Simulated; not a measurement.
Molecular dynamics of BClFH$_{3}$

The input (input.yaml):

```yaml
crystal:
  periodic: [false, false, false]
  atoms:
    - { symbol: B, position_ang: [0.010119, -0.184057, 0.027216] }
    - { symbol: F, position_ang: [0.011578, 0.146619, 1.542386] }
    - { symbol: H, position_ang: [1.055575, 0.104833, -0.467501] }
    - { symbol: H, position_ang: [-1.056486, 0.046523, -0.452418] }
    - { symbol: Cl, position_ang: [0.06877, -2.165388, 0.533891] }
    - { symbol: H, position_ang: [0.047744, -1.063229, 1.628025] }
basis:
  gaussian: { orbitals: def2-mTZVP }
hamiltonian:
  xc: pbe
md:
  timestep: 0.5
  n_steps: 200
  ensemble: nve
  temperature: 100.0
  initial_velocities: maxwell_boltzmann
  seed: 5718
```

Run as:

```bash
$ dft run input.yaml --threads 1 --pin off --max-ram 2048MiB --backend cpu --events-out ev --progress --plain --runs-dir out
```

It starts at the highest image of a converged band, a first-order saddle point between two minima.

Output, in part (one step line in 7, the closing report, with atoms numbered from 0):

```
md step     0: t =     0.00 fs  T =   100.0 K  F+E_penalty+E_count = -15957.26016874 eV  E_kin = 0.051704 eV  conserved = -15957.20846474 eV  (25 SCF iters)
md step     7: t =     3.50 fs  T =    69.8 K  F+E_penalty+E_count = -15957.24440867 eV  E_kin = 0.036089 eV  conserved = -15957.20831966 eV  (31 SCF iters)
md step    14: t =     7.00 fs  T =    81.9 K  F+E_penalty+E_count = -15957.25073715 eV  E_kin = 0.042338 eV  conserved = -15957.20839923 eV  (31 SCF iters)
md step    21: t =    10.50 fs  T =   133.9 K  F+E_penalty+E_count = -15957.27750191 eV  E_kin = 0.069213 eV  conserved = -15957.20828893 eV  (30 SCF iters)
md step    28: t =    14.00 fs  T =   286.7 K  F+E_penalty+E_count = -15957.35659885 eV  E_kin = 0.148232 eV  conserved = -15957.20836672 eV  (29 SCF iters)
md step    35: t =    17.50 fs  T =   501.4 K  F+E_penalty+E_count = -15957.46762519 eV  E_kin = 0.259254 eV  conserved = -15957.20837141 eV  (30 SCF iters)
md step    42: t =    21.00 fs  T =   743.9 K  F+E_penalty+E_count = -15957.59313341 eV  E_kin = 0.384629 eV  conserved = -15957.20850447 eV  (29 SCF iters)
md step    49: t =    24.50 fs  T =   873.3 K  F+E_penalty+E_count = -15957.66014010 eV  E_kin = 0.451533 eV  conserved = -15957.20860708 eV  (29 SCF iters)
md step    56: t =    28.00 fs  T =   880.3 K  F+E_penalty+E_count = -15957.66347958 eV  E_kin = 0.455136 eV  conserved = -15957.20834346 eV  (28 SCF iters)
md step    63: t =    31.50 fs  T =  1006.1 K  F+E_penalty+E_count = -15957.72873812 eV  E_kin = 0.520215 eV  conserved = -15957.20852352 eV  (28 SCF iters)
md step    70: t =    35.00 fs  T =  1090.7 K  F+E_penalty+E_count = -15957.77241204 eV  E_kin = 0.563938 eV  conserved = -15957.20847452 eV  (26 SCF iters)
md step    77: t =    38.50 fs  T =  1100.1 K  F+E_penalty+E_count = -15957.77721769 eV  E_kin = 0.568783 eV  conserved = -15957.20843458 eV  (30 SCF iters)
md step    84: t =    42.00 fs  T =  1116.4 K  F+E_penalty+E_count = -15957.78560926 eV  E_kin = 0.577211 eV  conserved = -15957.20839830 eV  (30 SCF iters)
md step    91: t =    45.50 fs  T =  1186.5 K  F+E_penalty+E_count = -15957.82185969 eV  E_kin = 0.613463 eV  conserved = -15957.20839690 eV  (31 SCF iters)
md step    98: t =    49.00 fs  T =  1273.3 K  F+E_penalty+E_count = -15957.86681930 eV  E_kin = 0.658357 eV  conserved = -15957.20846224 eV  (31 SCF iters)
md step   105: t =    52.50 fs  T =  1323.2 K  F+E_penalty+E_count = -15957.89263744 eV  E_kin = 0.684143 eV  conserved = -15957.20849412 eV  (31 SCF iters)
md step   112: t =    56.00 fs  T =  1318.9 K  F+E_penalty+E_count = -15957.89031276 eV  E_kin = 0.681933 eV  conserved = -15957.20837942 eV  (30 SCF iters)
md step   119: t =    59.50 fs  T =  1352.7 K  F+E_penalty+E_count = -15957.90794501 eV  E_kin = 0.699414 eV  conserved = -15957.20853108 eV  (30 SCF iters)
md step   126: t =    63.00 fs  T =  1343.0 K  F+E_penalty+E_count = -15957.90272082 eV  E_kin = 0.694402 eV  conserved = -15957.20831918 eV  (30 SCF iters)
md step   133: t =    66.50 fs  T =  1400.1 K  F+E_penalty+E_count = -15957.93241330 eV  E_kin = 0.723886 eV  conserved = -15957.20852722 eV  (30 SCF iters)
md step   140: t =    70.00 fs  T =  1401.6 K  F+E_penalty+E_count = -15957.93310074 eV  E_kin = 0.724688 eV  conserved = -15957.20841318 eV  (30 SCF iters)
md step   147: t =    73.50 fs  T =  1373.6 K  F+E_penalty+E_count = -15957.91869177 eV  E_kin = 0.710232 eV  conserved = -15957.20845999 eV  (31 SCF iters)
md step   154: t =    77.00 fs  T =  1339.7 K  F+E_penalty+E_count = -15957.90099677 eV  E_kin = 0.692663 eV  conserved = -15957.20833381 eV  (30 SCF iters)
md step   161: t =    80.50 fs  T =  1407.9 K  F+E_penalty+E_count = -15957.93639721 eV  E_kin = 0.727946 eV  conserved = -15957.20845160 eV  (29 SCF iters)
md step   168: t =    84.00 fs  T =  1430.5 K  F+E_penalty+E_count = -15957.94815195 eV  E_kin = 0.739613 eV  conserved = -15957.20853926 eV  (31 SCF iters)
md step   175: t =    87.50 fs  T =  1342.8 K  F+E_penalty+E_count = -15957.90266478 eV  E_kin = 0.694281 eV  conserved = -15957.20838380 eV  (28 SCF iters)
md step   182: t =    91.00 fs  T =  1304.3 K  F+E_penalty+E_count = -15957.88267523 eV  E_kin = 0.674367 eV  conserved = -15957.20830814 eV  (29 SCF iters)
md step   189: t =    94.50 fs  T =  1403.4 K  F+E_penalty+E_count = -15957.93417328 eV  E_kin = 0.725637 eV  conserved = -15957.20853588 eV  (30 SCF iters)
md step   196: t =    98.00 fs  T =  1407.6 K  F+E_penalty+E_count = -15957.93624015 eV  E_kin = 0.727770 eV  conserved = -15957.20847033 eV  (29 SCF iters)
md step   200: t =   100.00 fs  T =  1361.8 K  F+E_penalty+E_count = -15957.91259561 eV  E_kin = 0.704124 eV  conserved = -15957.20847197 eV  (25 SCF iters)
Total energy: -15957.91263670 eV, -586.4424727369 hartree
Atom 0 at    -0.018109     0.960064     0.284173 Å, force     0.016028    -0.223434    -0.434504 eV/Å
Atom 1 at    -0.017882     1.227361     1.594762 Å, force     0.037358    -0.070299    -0.424538 eV/Å
Atom 2 at     1.009033     0.780010    -0.333628 Å, force     0.072494     0.134279     0.468799 eV/Å
Atom 3 at    -1.051467     0.874750    -0.335797 Å, force    -0.123703     0.121856     0.387968 eV/Å
Atom 4 at     0.092328    -3.073814     0.417566 Å, force     0.006628    -0.028990     0.446163 eV/Å
Atom 5 at     0.118713    -3.257744     1.725695 Å, force    -0.008807     0.066587    -0.443888 eV/Å
Dipole moment:     0.008934    -0.103202     0.164068 e Å
```

All steps were run. The conserved energy stayed within 0.033 meV per atom of its start (net change -0.0012 meV per atom), so the integration is sound. The kinetic energy rose, since the run started high on the potential surface and went downhill. It ends in pieces (BFH2 + ClH), so much of that is their flight and rotation, not heat. A run of 0.1 ps of so small a system gives no equilibrium averages. The orbitals stay closed-shell, which can raise the energy where a bond breaks towards radicals; this wasn't checked here.

Between its relaxed ends the band would form B1–Cl5, F2–H6 and break B1–F2, Cl5–H6. These pairs go: B1–Cl5 2.05 → 4.04 Å, F2–H6 1.21 → 4.49 Å, B1–F2 1.55 → 1.34 Å, Cl5–H6 1.55 → 1.32 Å. In the last frame they stand as before the step (other bonds may differ from the relaxed reactants and products). It ends as BFH2 + ClH. Pairs count as bonded within 1.25 times the sum of covalent radii (0.12 Å more for H–H).

Last frame:

```xyz
6
Properties=species:S:1:pos:R:3
B -0.018 0.960 0.284
F -0.018 1.227 1.595
H 1.009 0.780 -0.334
H -1.052 0.875 -0.336
Cl 0.092 -3.074 0.418
H 0.119 -3.258 1.726
```

Time of the run: 4.5 min on 1 thread of Intel(R) Xeon(R) Platinum 8259CL CPU @ 2.50GHz (Skylake/Cascade Lake) (shared host), peak memory 0.13 GiB.
